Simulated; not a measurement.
Results at the PBE0-D4/def2-TZVP geometry: HOMO–LUMO gap (B3LYP/def2-TZVPP) 7.04 eV; size of the dipole moment (ωB97M-V/def2-TZVPP) 1.55 D; size of the dipole moment (B3LYP/def2-TZVPP) 1.56 D.

Q: Which molecule gave them?
A. `CC1O/C1=C/F`
B. `COC1(F)C=C1`
C. `C#COC(C)F`
D. `OC(F)C1C=C1`

A: A. The others give `COC1(F)C=C1`: 6.88, 2.04, 2.03; `OC(F)C1C=C1`: 6.90, 2.44, 2.42; `C#COC(C)F`: 7.92, 2.27, 2.26.

B3LYP here is the variant with VWN-RPA as its local correlation; programs differ in this.

Wall-clock times of runs on species here: PBE0-D4/def2-TZVP relaxation (4 runs), 19 to 26 s each. They ran on 4 threads of various Arm Neoverse and Intel Xeon processors. Shared hosts; development build.
